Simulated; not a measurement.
Structure relaxation of ZrAg₃

All numbers below come from DFT PBE, scalar-relativistic, plane waves, PAW.

ZrAg₃ was placed on the Cu3Au (L1_2) structure type (Pm-3m, No. 221), with Zr in place of Au, Ag in place of Cu, at a guessed volume.

The final relaxation ran on this input, with the default PAW datasets:

```yaml
crystal:
  lattice:
    - [4.2683097329, 0.0, 0.0]
    - [0.0, 4.2683097329, 0.0]
    - [0.0, 0.0, 4.2683097329]
  atoms:
    - { symbol: Zr, position: [0.0, 0.0, 0.0] }
    - { symbol: Ag, position: [0.0, 0.5, 0.5] }
    - { symbol: Ag, position: [0.5, 0.0, 0.5] }
    - { symbol: Ag, position: [0.5, 0.5, 0.0] }
basis:
  ecutwfc: 420
kpoints:
  mp_grid: { grid: [12, 12, 12] }
hamiltonian:
  xc: pbe
scf:
  occupations: { method: gaussian, width: 0.1 }
output:
  forces: true
  stress: true
  eigenvalues: true
relax:
  adjacent_minimum: "off"
  f_tol: 0.01
  max_steps: 80
  cell: { stress_tol: 0.05 }
```

Launched as:

```bash
dft run input.yaml --threads 1 --pin off --max-ram 2560MiB --backend cpu --events-out ev --progress --plain --runs-dir out
```

It took 45 s on 1 thread of Arm Neoverse V2, with other jobs on the host, peak memory 0.48 GiB.

The program printed at the end:

```
SCF converged after 4 iterations
Free energy (F): -26954.795215 eV
Harris-Foulkes:  -26954.795215 eV  (|F-HF|=7.28e-12)
Internal energy: -26954.766776 eV  (E = F + TS)
E sigma→0 (E₀):  -26954.780996 eV
Entropy (-TS):   -0.028439 eV (-7.110 meV/atom)
Fermi energy:    15.597534 eV
--- Per-component energies (eV) ---
  E_band       = -895.684855
  E_kinetic    = 1910.551486
  E_local      = -8016.655496  (includes V_loc(G=0)·N_el)
  E_nonlocal   = 315.649022
  E_hartree    = 3550.023139
  E_xc         = -716.201313
  E_vxc        = -895.502409  (∫ρ·V_xc dr)
  E_paw        = -14656.456709  (= ΣΔE_a)
  E_vpaw       = -1309.774736  (= ΣTr[D̂ρ^β])
  E_aug_tail   = 0.000939  (compensation charges beyond the density's cutoff)
  E_ewald      = -9341.677844
  E_smearing   = -0.028439  (= −TS)
  E_closure    = 0.000000  (closes the sum)
  Σ components = -26954.795215   (vs F -26954.795215, Δ=0.00e0)
--- Forces (eV/Å), atoms counted from 1 ---
  atom   1  Zr     0.00000000     0.00000000     0.00000000
  atom   2  Ag     0.00000000     0.00000000     0.00000000
  atom   3  Ag     0.00000000     0.00000000     0.00000000
  atom   4  Ag     0.00000000     0.00000000     0.00000000
  max |Σ_I F_I| component: 3.00e-29 eV/Å
--- Stress (GPa, compression-positive) ---
       -0.000520       0.000000       0.000000
        0.000000      -0.000520       0.000000
        0.000000       0.000000      -0.000520
  P = ⅓ Tr σ = -0.0005 GPa (-0.005 kbar)
--- Relaxed structure (3 steps of the walk, 2 accepted, 1 SCFs on fresh bases) ---
  F+E_penalty+E_count = -26954.79521496 eV   max|allowed force component| = 1.565e-29 eV/Å   (the final SCF, on the basis selected at the relaxed cell)
  cell:  # Å, volume = 77.8429 Å³
    - [4.269788, 0.000000, 0.000000]
    - [0.000000, 4.269788, 0.0]
    - [0.000000, 0.0, 4.269788]
  atoms:
    - { symbol: Zr, position: [0.000000, 0.000000, 0.000000] }
    - { symbol: Ag, position: [0.000000, 0.5, 0.5] }
    - { symbol: Ag, position: [0.5, 0.000000, 0.5] }
    - { symbol: Ag, position: [0.5, 0.5, 0.000000] }
```

Absolute energies hang on the potentials; compare differences alone.

The result has space group Pm-3m (No. 221). Around Zr lie 12 Ag at 3.02 Å; around Ag lie 4 Zr at 3.02 Å and 8 Ag at 3.02 Å.

Against the elements it lies at 0.18 eV/atom. Energies over the elements count from the elements' standard structures at the same level, with no empirical corrections.

The k mesh leaves about 4 meV/atom of noise in metals.

A structure relaxed within its symmetry needn't be a true minimum.